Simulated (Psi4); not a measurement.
# C2HN (SMILES C#C[N]): USCAN/heavy-aug-cc-pVDZ (sweep point 3)

What is the vertical electron affinity of C2HN at USCAN/heavy-aug-cc-pVDZ (sweep point 3)? 

The results are computed with Psi4 1.11.

### 1 The structure to begin with

C2HN: 4 atoms, total charge 0, spin state triplet. As SMILES, `C#C[N]`. The coordinates come from a GFN2-xTB relaxation.

Bond lengths: C1–C2 1.271 Å, C2–N3 1.198 Å, C1–H4 1.050 Å. Angles: C1–C2–N3 179.4°, C2–C1–H4 178.8°.

### 2 A single-point energy at USCAN/heavy-aug-cc-pVDZ (sweep point 3)

c2hn.inp reads:

```
memory 1.6 GB

molecule geom {
  0 3
  C     -0.395460     0.475640    -0.264250
  C      0.356060    -0.419630     0.235850
  N      1.073050    -1.260060     0.699440
  H     -1.033650     1.204050    -0.671050
  symmetry c1
}

set {
  basis                heavy-aug-cc-pVDZ
  reference            uks
  puream               true
  scf_type             pk
  dft_radial_points    99
  dft_spherical_points 590
  maxiter              150
}

e, wfn = energy('scan', return_wfn=True)
```

Run with:

```
$ psi4 -n 1 c2hn.inp c2hn.out
```

c2hn.out:

```text
[...]
  Running in c1 symmetry.
[...]
  Nuclear repulsion =   47.978613917410698
[...]
  Multiplicity = 3
[...]
  Nalpha       = 11
  Nbeta        = 9
[...]
    Number of basis functions: 74
[...]
   @UKS iter   1:  -131.20360666380893   -4.67630e-01   7.15937e-03 DIIS/ADIIS
[...]
   @UKS iter  10:  -131.38220557664522   -3.10776e-08   8.16665e-07 DIIS
[...]
   @S^2 Observed:                2.085922045E+00
[...]
    Orbital Energies [Eh]
    ---------------------
    Alpha Occupied:
       1A    -14.230087     2A    -10.130157     3A    -10.111954
       4A     -0.917495     5A     -0.768215     6A     -0.552085
       7A     -0.387700     8A     -0.387696     9A     -0.378520
      10A     -0.261924    11A     -0.261904
    Alpha Virtual:
      12A      0.011056    13A      0.038378    14A      0.040955
      15A      0.041334    16A      0.073697    17A      0.073724
      18A      0.078097    19A      0.111498    20A      0.111500
      21A      0.129929    22A      0.175179    23A      0.211163
      24A      0.213965    25A      0.213979    26A      0.247446
[...]
  @UKS Final Energy:  -131.38220557664522
   => Energetics <=
    Nuclear Repulsion Energy =             47.9786139174106978
    One-Electron Energy =                -270.9945683891356794
    Two-Electron Energy =                 109.6090982724583398
    DFT Exchange-Correlation Energy =     -17.9753493773786026
    Empirical Dispersion Energy =           0.0000000000000000
    VV10 Nonlocal Energy =                  0.0000000000000000
    Total Energy =                       -131.3822055766452195
[...]
 Multipole Moments:
 ------------------------------------------------------------------------------------
     Multipole            Electronic (a.u.)      Nuclear  (a.u.)        Total (a.u.)
 ------------------------------------------------------------------------------------
 L = 1.  Multiply by 2.5417464519 to convert [e a0] to [Debye]
 Dipole X            :          0.5427623           -1.2958194           -0.7530572
 Dipole Y            :         -0.6329551            1.5099535            0.8769984
 Dipole Z            :          0.3545635           -0.8413917           -0.4868282
 Magnitude           :                                                    1.2542819
[...]
```

Run time: 20 s. Hardware: 1 thread of Intel Xeon Platinum 8488C (Sapphire Rapids), shared host; peak memory 0.87 GiB.

### 3 The doublet anion

job.inp reads:

```
memory 1.6 GB

molecule molecule1 {
  -1 2
  C     -0.395460     0.475640    -0.264250
  C      0.356060    -0.419630     0.235850
  N      1.073050    -1.260060     0.699440
  H     -1.033650     1.204050    -0.671050
  units angstrom
  symmetry c1
}

set {
  basis                heavy-aug-cc-pVDZ
  reference            uks
  puream               true
  scf_type             pk
  dft_radial_points    99
  dft_spherical_points 590
  maxiter              150
}

energy('scan')
print_variables()
```

Run with:

```
$ psi4 job.inp job.out -n 1
```

job.out:

```text
[...]
  Running in c1 symmetry.
[...]
  Nuclear repulsion =   47.978613917410698
[...]
  Multiplicity = 2
[...]
  Nalpha       = 11
  Nbeta        = 10
[...]
    Number of basis functions: 74
[...]
   @UKS iter   1:  -131.03756015005962   -3.01584e-01   1.03868e-02 ADIIS/DIIS
[...]
   @UKS iter  12:  -131.42595343011482   -5.21200e-08   8.64320e-07 DIIS
[...]
   @S^2 Observed:                7.821068431E-01
[...]
    Orbital Energies [Eh]
    ---------------------
    Alpha Occupied:
       1A    -13.924063     2A     -9.853345     3A     -9.825320
       4A     -0.630879     5A     -0.476643     6A     -0.280222
       7A     -0.121168     8A     -0.109339     9A     -0.102835
      10A      0.011666    11A      0.047880
    Alpha Virtual:
      12A      0.144389    13A      0.183537    14A      0.209517
      15A      0.210348    16A      0.234991    17A      0.235366
      18A      0.238755    19A      0.299594    20A      0.307707
      21A      0.312727    22A      0.322903    23A      0.369549
      24A      0.369777    25A      0.377779    26A      0.416600
[...]
  @UKS Final Energy:  -131.42595343011482
   => Energetics <=
    Nuclear Repulsion Energy =             47.9786139174106978
    One-Electron Energy =                -276.5206759882659071
    Two-Electron Energy =                 115.3180782033442142
    DFT Exchange-Correlation Energy =     -18.2019695626038249
    Empirical Dispersion Energy =           0.0000000000000000
    VV10 Nonlocal Energy =                  0.0000000000000000
    Total Energy =                       -131.4259534301148165
[...]
 Multipole Moments:
 ------------------------------------------------------------------------------------
     Multipole            Electronic (a.u.)      Nuclear  (a.u.)        Total (a.u.)
 ------------------------------------------------------------------------------------
 L = 1.  Multiply by 2.5417464519 to convert [e a0] to [Debye]
 Dipole X            :          0.9429438           -1.2958194           -0.3528756
 Dipole Y            :         -1.1229335            1.5099535            0.3870200
 Dipole Z            :          0.6272596           -0.8413917           -0.2141321
 Magnitude           :                                                    0.5658253
[...]
```

Wall time 23 s (1 thread of Intel Xeon Platinum 8488C (Sapphire Rapids), shared host); peak memory 0.87 GiB.

### 4 What came out

At USCAN/heavy-aug-cc-pVDZ (sweep point 3):

| quantity | value |
| --- | --- |
| triplet C2HN: total energy | -131.38221 Eh |
| triplet C2HN: dipole moment | 3.19 D |
| triplet C2HN: HOMO energy (highest over α and β) | -7.13 eV |
| triplet C2HN: LUMO energy (lowest over α and β) | -4.02 eV |
| triplet C2HN: ⟨S²⟩ | 2.086 |
| doublet anion: total energy | -131.42595 Eh |
| doublet anion: HOMO energy (highest over α and β) | 1.66 eV |
| doublet anion: LUMO energy (lowest over α and β) | 2.80 eV |
| doublet anion: ⟨S²⟩ | 0.782 |
| vertical electron affinity (to the doublet anion) | 1.190 eV |

At fixed nuclei the extra electron is bound by 1.19 eV (115 kJ/mol). The HOMO (doublet anion) lies at positive energy, 1.66 eV, as semi-local functionals often give for anions; only total energies tell whether the electron is bound.
